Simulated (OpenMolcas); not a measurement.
**BH3O− (SMILES [BH2-]O): levels of theory compared**

Aim: a comparison of 6 runs (ROHF/STO-3G, UHF/STO-3G, UPBE/STO-3G, UPBE0/STO-3G, ROMP2/STO-3G, ROCCSD(T)/STO-3G) of BH3O−. 

The results are computed with OpenMolcas 26.06.

## (1) Starting point

BH3O−: 5 atoms, total charge -1, spin state doublet. As SMILES, `[BH2-]O`. The B1–O2 distance was set to 1.909 Å, away from the relaxed value.

Bond lengths: B1–H3 1.267 Å, B1–H4 1.267 Å, O2–H5 0.963 Å. Angles: H3–B1–H4 109.5°. A long bond or contact: B1–O2 1.909 Å.

## (2) A single-point energy at ROHF/STO-3G (run 1)

Input file step1.input:

```
* BH3O Hartree-Fock
>>> EXPORT MOLCAS_PRINT=2

&GATEWAY
  BASLIB = $CurrDir
  COORD
  5
  bohr
  B     -1.43994863    -1.05153621     0.29355573
  O      0.48210693     1.99303745     0.52953905
  H     -0.32079613    -2.89048540     1.34182460
  H     -1.94036701    -1.61076286    -1.97974701
  H      2.06567852     1.73285996    -0.32679034
  BASIS = STO-3G
  GROUP = NoSym

&SEWARD

&SCF
  UHF
  CHARGE = -1
  SPIN = 2
  SCRAMBLE = 0.25
  PRORBITALS = 1 1

&RASSCF
  FILEORB = $Project.UnaOrb
  SPIN = 2
  NACTEL = 1 0 0
  INACTIVE = 8
  RAS2 = 1
  OUTORBITALS = Canonical
  ORBLISTING = Nothing
```

The basis set STO-3G is read from a file made from the Basis Set Exchange's data (not shown).

The run is started by

```sh
$ export MOLCAS_MEM=1860
$ pymolcas step1.input > step1.log
```

The log of the run:

```text
--- Start Module: gateway ---
[...]
--- Stop Module: gateway /rc=_RC_ALL_IS_WELL_ ---
[...]
      Basis functions           13
[...]
--- Start Module: scf ---
[...]
       Convergence after  17 Iterations
[...]
::    Total SCF energy                                -99.6684722435
[...]
      Total spin, S                                     0.5099943647
[...]
--- Stop Module: scf /rc=_RC_ALL_IS_WELL_ ---
--- Start Module: rasscf ---
[...]
      Number of active orbitals                  1
[...]
      Spin quantum number                      0.5
[...]
      Active orbitals                            1
[...]
      Number of CSFs                             1
[...]
      Number of root(s) required                 1
[...]
      Convergence after  8 iterations
[...]
      printout of CI-coefficients larger than  0.05 for root  1
      energy=     -99.666929
      conf/sym  1     Coeff  Weight
             1  u   1.00000 1.00000
      Natural orbitals and occupation numbers for root  1
      sym 1:   1.000000
      ************************************************************************************************************************
      *                                                    Final results                                                     *
[...]
::    RASSCF root number  1 Total energy:    -99.66692913
[...]
      Total electronic charge=   17.000000
      Total            charge=   -1.000000
[...]
      Dipole Moment (debye):
      Origin of the operator (angstrom)=   -0.1470    0.3086    0.1891
                   X=  1.2905E+00               Y=  1.6130E+00               Z= -1.0110E-03           Total=  2.0657E+00
      Center of Charge (angstrom)
[...]
--- Stop Module: rasscf /rc=_RC_ALL_IS_WELL_ ---
[...]
```

Run time: 2.2 s. Hardware: 1 thread of Arm Neoverse V2, shared host; peak memory 0.37 GiB.

## (3) The energy at UHF/STO-3G (run 2)

Input file run.inp:

```
* BH3O Hartree-Fock

&GATEWAY
  BASLIB = $CurrDir
  COORD
  5
  bohr
  B     -1.43994863    -1.05153621     0.29355573
  O      0.48210693     1.99303745     0.52953905
  H     -0.32079613    -2.89048540     1.34182460
  H     -1.94036701    -1.61076286    -1.97974701
  H      2.06567852     1.73285996    -0.32679034
  BASIS = STO-3G
  GROUP = NoSym

&SEWARD

&SCF
  UHF
  CHARGE = -1
  SPIN = 2
  THRESHOLDS = 1e-10 1e-07 1e-07 1e-05
  PRORBITALS = 1 1
```

The basis set STO-3G is read from a file made from the Basis Set Exchange's data (not shown).

The run is started by

```sh
$ export MOLCAS_MEM=1860
$ pymolcas run.inp > run.log
```

The log of the run:

```text
--- Start Module: gateway ---
[...]
--- Stop Module: gateway /rc=_RC_ALL_IS_WELL_ ---
--- Start Module: seward ---
[...]
      Basis functions           13
--- Stop Module: seward /rc=_RC_ALL_IS_WELL_ ---
--- Start Module: scf ---
[...]
       Convergence after  19 Iterations
[...]
::    Total SCF energy                                -99.6684722435
[...]
      Total spin, S                                     0.5099944181
[...]
      Total electronic charge=   17.000000
      Total            charge=   -1.000000
[...]
      Dipole Moment (debye):
      Origin of the operator (angstrom)=   -0.1470    0.3086    0.1891
                   X=  1.3146E+00               Y=  1.6899E+00               Z=  1.6930E-02           Total=  2.1411E+00
      Center of Charge (angstrom)
[...]
--- Stop Module: scf /rc=_RC_ALL_IS_WELL_ ---
[...]
```

It took 1.8 s on 1 thread of Arm Neoverse V2, shared host; peak memory 0.37 GiB.

Runs 3 to 5 aren't shown in full; the table further down has their settings and results.

## (4) A single-point energy at ROCCSD(T)/STO-3G (run 6)

Input file run.input:

```
&gateway
  baslib=$CurrDir
  coord
  5
  bohr
  B     -1.43994863    -1.05153621     0.29355573
  O      0.48210693     1.99303745     0.52953905
  H     -0.32079613    -2.89048540     1.34182460
  H     -1.94036701    -1.61076286    -1.97974701
  H      2.06567852     1.73285996    -0.32679034
  basis=STO-3G
  group=NoSym

&seward

&scf
  uhf
  charge=-1
  spin=2
  thresholds=1e-10 1e-07 1e-07 1e-05
  prorbitals=1 1

&rasscf
  fileorb=$Project.UnaOrb
  spin=2
  nactel=1 0 0
  inactive=8
  ras2=1
  outorbitals=Canonical
  orblisting=Nothing

&motra
  jobiph
  frozen=2

&ccsdt
  cct
  triples=3
  iterations=80
  accuracy=1e-08
  extrapolation=5 4
```

The basis set STO-3G is read from a file made from the Basis Set Exchange's data (not shown).

The run is started by

```sh
$ export MOLCAS_MEM=1860
$ pymolcas run.input > run.log
```

The log of the run:

```text
--- Start Module: gateway ---
[...]
--- Stop Module: gateway /rc=_RC_ALL_IS_WELL_ ---
[...]
      Basis functions           13
[...]
       Convergence after  19 Iterations
[...]
::    Total SCF energy                                -99.6684722435
[...]
      Total spin, S                                     0.5099944181
[...]
      Number of active orbitals                  1
[...]
      Spin quantum number                      0.5
[...]
      Active orbitals                            1
[...]
      Number of CSFs                             1
[...]
      Number of root(s) required                 1
[...]
      Convergence after  8 iterations
[...]
      printout of CI-coefficients larger than  0.05 for root  1
      energy=     -99.666929
      conf/sym  1     Coeff  Weight
             1  u   1.00000 1.00000
      Natural orbitals and occupation numbers for root  1
      sym 1:   1.000000
      ************************************************************************************************************************
      *                                                    Final results                                                     *
[...]
::    RASSCF root number  1 Total energy:    -99.66692913
[...]
      Total electronic charge=   17.000000
      Total            charge=   -1.000000
[...]
      Dipole Moment (debye):
      Origin of the operator (angstrom)=   -0.1470    0.3086    0.1891
                   X=  1.2905E+00               Y=  1.6130E+00               Z= -1.0111E-03           Total=  2.0657E+00
      Center of Charge (angstrom)
[...]
--- Start Module: motra ---
[...]
      *** WARNING: Default frozen orbitals is overwritten by user input.
      *** Default values:   2
[...]
--- Stop Module: motra /rc=_RC_ALL_IS_WELL_ ---
--- Start Module: ccsdt ---
[...]
      Convergence after                    20  Iterations
      Total energy (diff) :     -99.76730162      -0.00000001
[...]
 METHOD                       : CCSD+T(CCSD)+<T3(1)WT1>+<T3(1)UT2> = CCSD(T)
[...]
       CCSD     =       -99.7673016220759
[...]
--- Stop Module: ccsdt /rc=_RC_ALL_IS_WELL_ ---
[...]
```

Run time: 2.7 s. Hardware: 1 thread of Arm Neoverse V2, shared host; peak memory 0.37 GiB.

## (5) Overview of the runs

```csv
run,level,scramble,SCF convergence threshold,integration grid,energy (Eh),wall time
1,ROHF/STO-3G,0.25,–,–,-99.666929,2.2 s
2,UHF/STO-3G,–,1e-10,–,-99.668472,1.8 s
3,UPBE/STO-3G,–,1e-10,UltraFine,-100.112798,6.3 s
4,UPBE0/STO-3G,–,1e-10,UltraFine,-100.133026,6 s
5,ROMP2/STO-3G,–,1e-10,–,-99.738264,2.8 s
6,ROCCSD(T)/STO-3G,–,1e-10,–,-99.775547,2.7 s
```

## (6) Summary of results

| quantity | value |
| --- | --- |
| run 6: total energy | -99.77555 Eh |
| run 6: (T) correction | -8.25 mEh |

What this shows: Totals of different functionals can't be ranked against each other. In runs 2, 3, 4 the HOMO lies above zero, so the outermost electron may be held by the basis alone. In runs 1, 2, 3, 4, 5, 6 the basis is minimal, so dipoles, gaps and forces are rough. All runs together took 22 s, the longest 6.3 s.
